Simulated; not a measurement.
C2H4, SMILES `C=C` (charge 0, multiplicity 3).

Cartesian coordinates (Å):
SMILES: C=C
```xyz
6

C      0.7218    -0.0053     0.0130
C     -0.7189     0.0628    -0.0192
H      1.3149     0.6862     0.6049
H      1.2729    -0.7509    -0.5533
H     -1.3345    -0.4883     0.6863
H     -1.2476     0.6681    -0.7503
```
Charge 0, spin multiplicity 3.

Task: Give the CASSCF energy and the corrected energy for frozen-core SC-NEVPT2@CASSCF(2e,2o)/cc-pVTZ // B3LYP-D3(BJ)/def2-TZVP.

Result: 
* **CASSCF energy**: -77.9875 Ha
* **corrected energy**: -78.2898 Ha
